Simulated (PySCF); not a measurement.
Isomers of C6H12.

All values: PBE0/pcSseg-2 (PySCF) at PBE0-D3(BJ)/def2-TZVP geometries, gas phase, one conformer each. Dipoles and anisotropies that the point group forbids are given as zero.

Task: Rank by LUMO energy, lowest first.
A. `[CH3:1][CH:2]1[CH2:3][CH2:4][CH2:5][CH2:6]1` with C1–C2–C3–C4 135°, C2–C3–C4–C5 16°, C3–C4–C5–C6 -36°, C4–C5–C6–C2 42°
B. `[CH3:1][CH2:2]/[CH:3]=[CH:4]/[CH2:5][CH3:6]` with C1–C2–C3–C4 -119°, C3–C4–C5–C6 -119° (trans-3-hexene)
C. `[CH2:1]=[CH:2][CH2:3][CH:4]([CH3:5])[CH3:6]` with C1–C2–C3–C4 -120°, C2–C3–C4–C5 63°

Result: C (0.31 eV), B (0.45 eV), A (0.62 eV).

Task: Rank by HOMO–LUMO gap, lowest first.
A. `[CH2:1]=[CH:2][CH2:3][CH2:4][CH2:5][CH3:6]` with C1–C2–C3–C4 -119°, C2–C3–C4–C5 -178°, C3–C4–C5–C6 180° (1-hexene)
B. `[CH3:1][CH2:2]/[CH:3]=[CH:4]/[CH2:5][CH3:6]` with C1–C2–C3–C4 -119°, C3–C4–C5–C6 -119°
C. `[CH2:1]1[CH2:2][CH2:3][CH2:4][CH2:5][CH2:6]1` with C6–C1–C2–C3 -55°, C1–C2–C3–C4 55°, C2–C3–C4–C5 -55°, C3–C4–C5–C6 55°
D. `[CH3:1][CH:2]1[CH2:3][CH2:4][CH2:5][CH2:6]1` with C1–C2–C3–C4 135°, C2–C3–C4–C5 16°, C3–C4–C5–C6 -36°, C4–C5–C6–C2 42° (methylcyclopentane)

Result: B (7.39 eV), A (7.71 eV), C (9.01 eV), D (9.19 eV).

All values together:

```tsv
SMILES	μ (D)	HOMO (eV)	LUMO (eV)	lowest IAO charge (e)	highest IAO charge (e)	lowest Hirshfeld charge (e)	highest Hirshfeld charge (e)
C=CCCCC	0.48	-7.35	0.36	-0.427 (C)	+0.152 (H)	-0.124 (C)	+0.046 (H)
C1CCCCC1	0.00	-8.31	0.70	-0.260 (C)	+0.134 (H)	-0.077 (C)	+0.040 (H)
CC/C=C/CC	0.01	-6.94	0.45	-0.426 (C)	+0.144 (H)	-0.124 (C)	+0.043 (H)
C=CCC(C)C	0.41	-7.35	0.31	-0.430 (C)	+0.152 (H)	-0.128 (C)	+0.046 (H)
CC1CCCC1	0.11	-8.56	0.62	-0.426 (C)	+0.140 (H)	-0.126 (C)	+0.041 (H)
```

Conformers: `[CH2:1]=[CH:2][CH2:3][CH2:4][CH2:5][CH3:6]` with C1–C2–C3–C4 -119°, C2–C3–C4–C5 -178°, C3–C4–C5–C6 180°; `[CH2:1]1[CH2:2][CH2:3][CH2:4][CH2:5][CH2:6]1` with C6–C1–C2–C3 -55°, C1–C2–C3–C4 55°, C2–C3–C4–C5 -55°, C3–C4–C5–C6 55°; `[CH3:1][CH2:2]/[CH:3]=[CH:4]/[CH2:5][CH3:6]` with C1–C2–C3–C4 -119°, C3–C4–C5–C6 -119°; `[CH2:1]=[CH:2][CH2:3][CH:4]([CH3:5])[CH3:6]` with C1–C2–C3–C4 -120°, C2–C3–C4–C5 63°; `[CH3:1][CH:2]1[CH2:3][CH2:4][CH2:5][CH2:6]1` with C1–C2–C3–C4 135°, C2–C3–C4–C5 16°, C3–C4–C5–C6 -36°, C4–C5–C6–C2 42°.

Run times: 5 timed runs behind this (PBE0/pcSseg-2 NMR shielding; inputs of 18 atoms) needed 39 s to 3.5 min of wall time each (median 97 s), on 2 threads of various AMD EPYC and Intel Xeon processors. The hosts were shared with other jobs.
